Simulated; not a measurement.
FH$_{3}$Si (`F[SiH3]`). Total charge 0; spin multiplicity 1.

```xyz
5

F    -1.056   -0.986   -0.586
Si    0.027    0.026    0.015
H     1.370   -0.582   -0.143
H    -0.281    0.242    1.448
H    -0.059    1.301   -0.735
```

Q: What are the harmonic wavenumbers in cm⁻¹ at PBE0-D4/def2-TZVP (finite differences of forces, unscaled)? (Best estimate.)

A: the program gave: 722, 722, 880, 956, 956, 987, 2248, 2256, 2256.

Q: Is this a minimum?

A: Yes, all 9 modes are real.

Q: Give the ideal-gas thermochemistry at 298.15 K and 1 bar (rigid rotor, harmonic oscillator; point group C3v, symmetry number 3).

A: Zero-point energy 71.7 kJ/mol; H(298) − E = 82.6 kJ/mol; entropy 238.5 J/(mol·K), of which translation 157.7, rotation 76.5, vibration 4.3; G(298) − E = 11.5 kJ/mol.

Wall times of runs on this molecule (5 atoms): PBE0-D4/def2-TZVP relaxation, 2.8 s; PBE0-D4/def2-TZVP vibrational analysis, 7.5 s. They ran on 2 threads (processor not recorded). The program was a development build.
